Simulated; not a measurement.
HgS (P3₂21, No. 154) was calculated with r²SCAN0 (PAW).

From the output:

```
WARN output.stress: scf.exx.energy_threshold = 1e-6 eV is looser than the 6e-8 eV advised for a stress under a hybrid functional (1e-8 eV for each atom of the …
Crystal: 6 atoms, lattice volume = 139.706 Å³
Basis set: ecut = 520 eV, 3785 PW (Γ), exchange–correlation on 96×96×216 points (27 copies of the dense FFT grid, shifted against one another)
Bands: 47, of which v1, the nominal top of the filled ones, is band 39 counted from 1 (38 counted from 0)
Symmetry: 6 space group operations
Space group: P3221 (ITA 154), of the structure as read, at distance tolerance 5.2e-5 Å
k-points: 24 of 144 (time reversal used)
Initial density: superposition of atomic densities (chi_scale 0.1, normalization cell, long waves kept (reshape's long-wave potential 0.00 eV rms))
Functional: x = r2scan, c = r2scan; τ floored in thin density (d = 2e-4 eV/Å³), warm-up for x = 0.75 r2scan + 0.25 exact, c = r2scan; τ floored in thin density (d = 2e-4 eV/Å³)
SCF iter   1: F=—  HF=-44207.724991 eV  |F-HF|=—  |Δ(HF+E_count)|=         —  Δρ=3.08e-2  dr2=1.03e0  dr2_τ=1.07e-1
SCF iter   2: F=—  HF=-44207.739874 eV  |F-HF|=—  |Δ(HF+E_count)|=   1.49e-2  Δρ=1.55e-2  dr2=1.54e-1  dr2_τ=2.59e-2
  ...
Crystal: 6 atoms, lattice volume = 139.706 Å³
Initial density: handed on by an earlier stage of this run
Functional: x = 0.75 r2scan + 0.25 exact, c = r2scan; τ floored in thin density (d = 2e-4 eV/Å³)
Crystal: 6 atoms, lattice volume = 139.706 Å³
SCF iter   5: F=—  HF=-44198.888338 eV  |F-HF|=—  |Δ(HF+E_count)|=   4.47e-8  Δρ=1.49e-6  dr2=4.37e-9  dr2_τ=1.02e-10
SCF iter   6: F=—  HF=-44198.888338 eV  |F-HF|=—  |Δ(HF+E_count)|=   1.09e-9  Δρ=1.01e-7  dr2=6.24e-10  dr2_τ=9.35e-13
SCF 3 converged in 7 iterations: F = -44198.888338 eV  dr2 = 2.32e-10
Free energy (F): -44198.888338 eV
Internal energy: -44198.888338 eV  (E = F + TS)
E sigma→0 (E₀):  -44198.888338 eV
Fermi energy:    9.435021 eV
--- Forces (eV/Å), atoms counted from 1 ---
  atom   1  Hg    -0.02520755    -0.00000000     0.00000000
  atom   2  Hg     0.01260378    -0.02183038     0.00000000
  atom   3  Hg     0.01260378     0.02183038    -0.00000000
  atom   4  S      0.19947457     0.00000000     0.00000000
  atom   5  S     -0.09973728     0.17275004    -0.00000000
  atom   6  S     -0.09973728    -0.17275004     0.00000000
--- Stress (GPa, compression-positive) ---
        0.994543       0.000000       0.000000
        0.000000       0.994543       0.000000
        0.000000       0.000000       0.959155
  P = ⅓ Tr σ = 0.9827 GPa (9.827 kbar)
```

Write an input file that could have produced this run (the log leaves some choices open).

One answer among several that fit: 
Input:
```yaml
crystal:
  lattice:
    - [4.140050056, 0.0, 0.0]
    - [-2.070025028, 3.5853885214, 0.0]
    - [0.0, 0.0, 9.4117784125]
  atoms:
    - { symbol: Hg, position: [0.2893844597, 0.0, 0.6666666667] }
    - { symbol: Hg, position: [0.0, 0.2893844597, 0.3333333333] }
    - { symbol: Hg, position: [0.7106155403, 0.7106155403, 0.0] }
    - { symbol: S, position: [0.500648112, 0.0, 0.1666666667] }
    - { symbol: S, position: [0.0, 0.500648112, 0.8333333333] }
    - { symbol: S, position: [0.499351888, 0.499351888, 0.5] }
basis:
  ecutwfc: 520
  ecutrho_ratio: 4
  xc_grid: 3
kpoints:
  mp_grid: { grid: [6, 6, 4] }
  band_path: { path: [[0, 0, 0], [0.0625, 0, 0.5]], npoints: 1 }
hamiltonian:
  xc: r2scan0
  dispersion: none
  pseudopotentials: { paw: { folder: ./paw }, kind: paw }
scf:
  occupations: { method: fermi_dirac, width: 0.01 }
  convergence: { dr2_threshold: 0.0000000006 }
output:
  forces: true
  stress: true
  eigenvalues: true
  write_bands: true
```

The PAW data were made under PBE.

Note: cell and atoms aren't relaxed at this level (largest force component 0.20 eV/Å, pressure 1.0 GPa).

The program is a first-principles code.
